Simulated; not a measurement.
# Zinc-blende CuCl: Born effective charge (magnitude) by level of theory

No measured value is used here.

```
level (code)     value (e)  cell (Å³/atom)
---------------  ---------  --------------
LDA             …           17.65
PBE          1.14           19.95
PBEsol       1.05           18.50
```

**Question.** Fill in the missing entries.

**Answer.** 
- LDA, value (e): 1.01

Each level is taken at its own relaxed cell. The program's density-functional and Hartree–Fock values are scalar-relativistic unless marked +SOC, with PAW data made under PBE.
